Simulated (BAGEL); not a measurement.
# UHF/3-21G (density fitting with qzvpp-jkfit) run of C3H2Cl (SMILES [C]#CCCl)

Aim: the vertical ionisation energy of C3H2Cl at UHF/3-21G (density fitting with qzvpp-jkfit), from 2 runs. 

Program for the calculation: BAGEL 1.2.2.

2 further runs of the same task are left out: 1 that didn't finish, 1 set aside as unsound or not needed.

**1. The structure to begin with**

C3H2Cl has 6 atoms, charge 0, and is taken as a doublet. As SMILES, `[C]#CCCl`. Geometry: relaxed at GFN2-xTB.

Bond lengths: C1–C2 1.195 Å, C2–C3 1.457 Å, C3–Cl4 1.787 Å, C3–H5 1.090 Å, C3–H6 1.091 Å. Angles: C1–C2–C3 179.8°, C2–C3–Cl4 110.4°, C2–C3–H5 109.8°, C2–C3–H6 109.8°, Cl4–C3–H5 107.7°, Cl4–C3–H6 107.7°, H5–C3–H6 111.5°.

**2. The energy at UHF/3-21G (density fitting with qzvpp-jkfit)**

hf.json reads:

```json
{ "bagel" : [

{
  "title" : "molecule",
  "basis" : "3-21g",
  "df_basis" : "qzvpp-jkfit",
  "angstrom" : "true",
  "geometry" : [
    { "atom" : "C", "xyz" : [    0.391180,   -1.983240,    0.859950 ] },
    { "atom" : "C", "xyz" : [    0.233200,   -0.883450,    0.419560 ] },
    { "atom" : "C", "xyz" : [    0.036110,    0.456440,   -0.117120 ] },
    { "atom" : "Cl", "xyz" : [   -1.459270,    0.522380,   -1.092610 ] },
    { "atom" : "H", "xyz" : [    0.869110,    0.717930,   -0.770460 ] },
    { "atom" : "H", "xyz" : [   -0.070340,    1.169950,    0.700670 ] }
  ]
},
{ "title" : "uhf", "nopen" : 1 },
{ "title" : "print", "file" : "orbitals.molden", "orbitals" : "true" }

]}
```

On the command line:

```sh
BAGEL_NUM_THREADS=1 BAGEL hf.json > hf.out
```

Standard output:

```text
* using 1 threads per process

  ===============================================================
  ===============================================================

  *** Geometry ***

  { "atom" : "C", "xyz" : [      0.739223,     -3.747780,      1.625070 ] },
  { "atom" : "C", "xyz" : [      0.440684,     -1.669479,      0.792853 ] },
  { "atom" : "C", "xyz" : [      0.068238,      0.862547,     -0.221325 ] },
  { "atom" : "Cl", "xyz" : [     -2.757621,      0.987155,     -2.064734 ] },
  { "atom" : "H", "xyz" : [      1.642380,      1.356691,     -1.455958 ] },
  { "atom" : "H", "xyz" : [     -0.132923,      2.210885,      1.324074 ] },

  Number of auxiliary basis functions:      389

  Since a DF basis is specified, we compute 2- and 3-index integrals:
    o Being stored without compression. Storage requirement is 0.006 GB

  Number of basis functions:       44
  Number of electrons      :       37

    * METHOD: MOLECULE                             0.09

  *** Open-shell HF ***

  === Nuclear Repulsion ===
   120.0776780452

      * DIIS with orbital gradients will be used.

  === UHF iteration (3-21g) ===
      0       -571.11569590          0.03649389           0.03
      1       -571.20468164          0.01952127           0.03
      2       -571.22319977          0.01000215           0.03
      3       -571.22871468          0.00253811           0.03
      4       -571.22988141          0.00075554           0.03
      5       -571.23001622          0.00032051           0.03
      6       -571.23005757          0.00016055           0.03
      7       -571.23008305          0.00009921           0.03
      8       -571.23010368          0.00003853           0.03
      9       -571.23011011          0.00002844           0.03
     10       -571.23011191          0.00002873           0.03
     11       -571.23011188          0.00002882           0.03
     12       -571.23011151          0.00002846           0.03
     13       -571.23011020          0.00002697           0.03
     14       -571.23010732          0.00002019           0.03
     15       -571.23010580          0.00000743           0.03
     16       -571.23010710          0.00000488           0.03
     17       -571.23010776          0.00000538           0.03
     18       -571.23010768          0.00000533           0.03
     19       -571.23010778          0.00000549           0.03
     20       -571.23010776          0.00000560           0.03
     21       -571.23010801          0.00000545           0.03
     22       -571.23010936          0.00000554           0.03
     23       -571.23010916          0.00000549           0.03
     24       -571.23010884          0.00000564           0.03
     25       -571.23010979          0.00000540           0.03
     26       -571.23011121          0.00000411           0.03
[... 30 lines of this table left out ...]
     57       -571.23011156          0.00000001           0.03
     58       -571.23011156          0.00000001           0.03
     59       -571.23011156          0.00000001           0.03
     60       -571.23011156          0.00000001           0.03
     61       -571.23011156          0.00000001           0.03
     62       -571.23011156          0.00000001           0.03
     63       -571.23011156          0.00000001           0.03
     64       -571.23011156          0.00000001           0.03
     65       -571.23011156          0.00000001           0.03
     66       -571.23011156          0.00000001           0.03
     67       -571.23011156          0.00000001           0.03
     68       -571.23011156          0.00000001           0.03
     69       -571.23011156          0.00000001           0.03
    * SCF iteration converged.

    * S^2 (UHF) is 0.7558

    * Permanent dipole moment:
           (   -0.560260,    -1.135669,    -0.009041) a.u.

    * METHOD: UHF                                  2.18

    * METHOD: PRINT                                0.00

  ===============================================================
```

It took 2.4 s on 1 thread of Arm Neoverse V2, shared host; peak memory 0.082 GiB.

**3. The singlet cation at the same level**

calc.json reads:

```json
{ "bagel" : [

{
  "title" : "molecule",
  "basis" : "3-21g",
  "df_basis" : "qzvpp-jkfit",
  "angstrom" : "true",
  "geometry" : [
    { "atom" : "C", "xyz" : [    0.391180,   -1.983240,    0.859950 ] },
    { "atom" : "C", "xyz" : [    0.233200,   -0.883450,    0.419560 ] },
    { "atom" : "C", "xyz" : [    0.036110,    0.456440,   -0.117120 ] },
    { "atom" : "Cl", "xyz" : [   -1.459270,    0.522380,   -1.092610 ] },
    { "atom" : "H", "xyz" : [    0.869110,    0.717930,   -0.770460 ] },
    { "atom" : "H", "xyz" : [   -0.070340,    1.169950,    0.700670 ] }
  ]
},
{
  "title" : "hf",
  "charge" : 1
},
{
  "title" : "print",
  "file" : "orbitals.molden",
  "orbitals" : "true"
}

]}
```

On the command line:

```sh
BAGEL_NUM_THREADS=1 BAGEL calc.json > calc.out
```

Standard output:

```text
* using 1 threads per process

  ===============================================================
  ===============================================================

  *** Geometry ***

  { "atom" : "C", "xyz" : [      0.739223,     -3.747780,      1.625070 ] },
  { "atom" : "C", "xyz" : [      0.440684,     -1.669479,      0.792853 ] },
  { "atom" : "C", "xyz" : [      0.068238,      0.862547,     -0.221325 ] },
  { "atom" : "Cl", "xyz" : [     -2.757621,      0.987155,     -2.064734 ] },
  { "atom" : "H", "xyz" : [      1.642380,      1.356691,     -1.455958 ] },
  { "atom" : "H", "xyz" : [     -0.132923,      2.210885,      1.324074 ] },

  Number of auxiliary basis functions:      389

  Since a DF basis is specified, we compute 2- and 3-index integrals:
    o Being stored without compression. Storage requirement is 0.006 GB

  Number of basis functions:       44
  Number of electrons      :       37

    * METHOD: MOLECULE                             0.08

  *** RHF ***

  === Nuclear Repulsion ===
   120.0776780452

      * DIIS with orbital gradients will be used.

  === RHF iteration (3-21g) ===
      0       -570.66847509          0.02084543           0.01
      1       -570.75848139          0.01071647           0.01
      2       -570.78007183          0.00292409           0.01
      3       -570.78437915          0.00104643           0.01
      4       -570.78548672          0.00051430           0.01
      5       -570.78575238          0.00017732           0.01
      6       -570.78579110          0.00006843           0.01
      7       -570.78579667          0.00002051           0.01
      8       -570.78579695          0.00001332           0.01
      9       -570.78579709          0.00000976           0.01
     10       -570.78579720          0.00000854           0.01
     11       -570.78579740          0.00000603           0.01
     12       -570.78579755          0.00000212           0.01
     13       -570.78579757          0.00000093           0.01
     14       -570.78579757          0.00000043           0.01
     15       -570.78579757          0.00000026           0.01
     16       -570.78579757          0.00000011           0.01
     17       -570.78579757          0.00000007           0.01
     18       -570.78579757          0.00000007           0.01
     19       -570.78579757          0.00000007           0.01
     20       -570.78579757          0.00000007           0.01
     21       -570.78579757          0.00000007           0.01
     22       -570.78579757          0.00000007           0.01
     23       -570.78579757          0.00000007           0.01
     24       -570.78579757          0.00000007           0.01
     25       -570.78579757          0.00000007           0.01
     26       -570.78579757          0.00000007           0.01
     27       -570.78579757          0.00000006           0.01
     28       -570.78579757          0.00000006           0.01
     29       -570.78579757          0.00000005           0.01
     30       -570.78579757          0.00000005           0.01
     31       -570.78579757          0.00000004           0.01
     32       -570.78579757          0.00000003           0.01
     33       -570.78579757          0.00000001           0.01
     34       -570.78579757          0.00000001           0.01
    * SCF iteration converged.

    * Permanent dipole moment:
           (   -1.662436,     0.231661,    -1.129167) a.u.

    * METHOD: HF                                   0.56

    * METHOD: PRINT                                0.00

  ===============================================================
```

Wall time 0.8 s (1 thread of Arm Neoverse V2, shared host); peak memory 0.082 GiB.

**4. Results**

Level: UHF/3-21G (density fitting with qzvpp-jkfit).

| quantity | value |
| --- | --- |
| doublet C3H2Cl: total energy | -571.23011 Eh |
| doublet C3H2Cl: dipole moment | 3.22 D |
| doublet C3H2Cl: ⟨S²⟩ | 0.756 |
| singlet cation: total energy | -570.78580 Eh |
| singlet cation: HOMO energy | -17.99 eV |
| singlet cation: LUMO energy | -10.83 eV |
| singlet cation: HOMO–LUMO gap | 7.16 eV |
| vertical ionisation energy (to the singlet cation) | 12.090 eV |

In words: The vertical ionisation energy comes to 12.09 eV (1167 kJ/mol). Only the singlet of the ionised species was computed; a triplet could lie lower.
